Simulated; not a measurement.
```yaml
crystal:
  periodic: [false, false, false]
  atoms:
    - {symbol: N, position_ang: [-1.076828, 1.573862, 1.061776]}
    - {symbol: P, position_ang: [-0.784300, -0.419958, 1.370215]}
    - {symbol: N, position_ang: [0.800165, -0.919727, 0.385993]}
    - {symbol: C, position_ang: [1.040425, -0.548654, -1.034173]}
    - {symbol: F, position_ang: [0.954671, 0.583888, -1.031341]}
    - {symbol: H, position_ang: [-0.960159, 1.996146, 1.684401]}
    - {symbol: H, position_ang: [-1.151147, 1.774789, -0.219021]}
    - {symbol: H, position_ang: [-1.663284, -0.978846, 0.052483]}
    - {symbol: H, position_ang: [1.503584, -0.532346, 0.757813]}
    - {symbol: H, position_ang: [0.067961, -0.987853, -1.340165]}
    - {symbol: H, position_ang: [1.861593, -1.253083, -1.660467]}
basis:
  gaussian: {orbitals: def2-SVP}
total_charge: 1
magnetization: {spin_polarized: false, initial_magnetization: 1}
hamiltonian: {xc: {name: wPBEh}}
accuracy: high
output: {forces: true}
```

```sh
$ dft run in.yaml --threads 4 --pin off --events-out ev --progress --plain --max-ram 10444MiB
```

Output, abridged:

```
Functional definition: wPBEh
2483 factors; integrals over basis functions are off by at most 3.9e-9 eV
100 factors; integrals over basis functions are off by at most 1.5e-9 eV
mean field evaluation 1: about -16056.9532 eV, gradient 1.1e2 eV
mean field evaluation 2: about -16057.3442 eV, gradient 1.0e2 eV
mean field evaluation 4: about -16078.3712 eV, gradient 3.6e1 eV
mean field evaluation 8: about -16084.1742 eV, gradient 1.3e1 eV
mean field evaluation 16: about -16084.7704 eV, gradient 8.1e-1 eV
mean field evaluation 32: about -16084.7747 eV, gradient 1.3e-3 eV
mean field -16084.77473646 eV, -591.1045689131 hartree, gradient 3.1e-8 eV, S^2 0.750000; 4 other end points of the search recorded, 0 dependent functions left out
reference -16084.77473977 eV, -591.1045690345 hartree; 25, 24 occupied and 79, 80 virtual orbitals, 2483 factors
Total energy: -16084.77473977 eV, -591.1045690345 hartree
Atom 0 at    -1.076828     1.573862     1.061776 Å, force    -4.537718   -19.747845   -29.080866 eV/Å
Atom 1 at    -0.784300    -0.419958     1.370215 Å, force     0.703906    -0.595855    -3.807938 eV/Å
Atom 2 at     0.800165    -0.919727     0.385993 Å, force    -7.497779    -3.328321    -1.834023 eV/Å
Atom 3 at     1.040425    -0.548654    -1.034173 Å, force    -2.429336   -18.741261    -0.162028 eV/Å
Atom 4 at     0.954671     0.583888    -1.031341 Å, force     1.045627    17.860978    -2.026252 eV/Å
Atom 5 at    -0.960159     1.996146     1.684401 Å, force     4.570359    17.198597    22.932707 eV/Å
Atom 6 at    -1.151147     1.774789    -0.219021 Å, force     0.443854     0.300485     5.795228 eV/Å
Atom 7 at    -1.663284    -0.978846     0.052483 Å, force     1.308273     1.366185     2.351096 eV/Å
Atom 8 at     1.503584    -0.532346     0.757813 Å, force     7.540078     3.735112     5.389963 eV/Å
Atom 9 at     0.067961    -0.987853    -1.340165 Å, force     0.086564    -0.412079    -1.641963 eV/Å
Atom 10 at     1.861593    -1.253083    -1.660467 Å, force    -1.233829     2.364002     2.084076 eV/Å
Dipole moment:    -0.326527     0.498818     0.015066 e Å
```

Hardware: 4 threads of an AMD EPYC 9R45 on a shared host. Wall time 4.7 s, peak host memory 0.62 GiB.
